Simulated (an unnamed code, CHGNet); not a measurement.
## HgI2 (Cmc2₁, No. 36): enthalpy of formation by level of theory

No measured value is used here.

```json
[
 {"level (code)": "CHGNet-r²SCAN (CHGNet)", "value (eV/atom)": "-0.405"},
 {"level (code)": "LDA (unnamed code)", "value (eV/atom)": "-0.240"},
 {"level (code)": "PBE (unnamed code)", "value (eV/atom)": "-0.301"},
 {"level (code)": "PBEsol (unnamed code)", "value (eV/atom)": "-0.266"},
 {"level (code)": "PBE-D3(BJ) (unnamed code)", "value (eV/atom)": "-0.255"},
 {"level (code)": "PBE-D4 (unnamed code)", "value (eV/atom)": "-0.254"}
]
```

Density-functional levels without +SOC have no spin–orbit coupling, which shifts binding energies of heavy elements. All values are static-lattice energies at 0 K. Mercury's reference is a solid, not the liquid of thermochemical tables: the rhombohedral phase for CHGNet-r²SCAN, the body-centred tetragonal one for the other levels. CHGNet-r²SCAN, LDA, PBE, PBEsol: the cell comes from a level without a dispersion term, which matters for the spacing of layers, chains or molecules. CHGNet-r²SCAN stretches the c axis to 17.8 Å, against 13.0 to 14.5 Å at the other levels, so its value belongs to a markedly different structure. Each level is taken at its own relaxed cell. The unnamed code's density-functional and Hartree–Fock values are scalar-relativistic unless marked +SOC, with PAW data made under PBE.

Machine-learned potentials (CHGNet-r²SCAN) are trained on DFT data, which may include these solids.

The unnamed code is an electronic-structure program.
